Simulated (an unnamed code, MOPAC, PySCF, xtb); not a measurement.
Dimer: CH4O (SMILES CO) (first 6 atoms) with CH4O (SMILES CO); geometry from B3LYP-D3(BJ)/def2-TZVP, rigid monomers moved along the line of their centres of mass till O2···H12 is 2.16 Å.
(charge 0, multiplicity 1):
```xyz
12

C      0.680     0.154    -0.061
O     -0.514     0.212     0.724
H      1.018    -0.875    -0.207
H      1.443     0.695     0.495
H      0.540     0.636    -1.032
H     -1.213    -0.271     0.271
C      0.520     0.136     4.437
O      0.419    -0.900     3.479
H      1.119     0.981     4.076
H      1.014    -0.277     5.317
H     -0.462     0.516     4.744
H     -0.006    -0.542     2.684
```

Counterpoise-corrected where a basis set is named; no monomer relaxation.

The state that PM3 reach isn't checked.

The values were computed with the unnamed code (Gaussian basis) for Hartree–Fock, density functionals and correlated methods; MOPAC for PM3 (differences of heats of formation); PySCF for the dispersion terms; xtb for the GFN methods.

Problem. One of these levels gives -5.43 kcal/mol for the interaction energy. Which?
A. PBE-D4/def2-TZVPPD
B. GFN1-xTB
C. PM3

Solution. A, PBE-D4/def2-TZVPPD. The others give -1.33 (PM3), -4.34 (GFN1-xTB)

The unnamed code is a program for electronic structure.
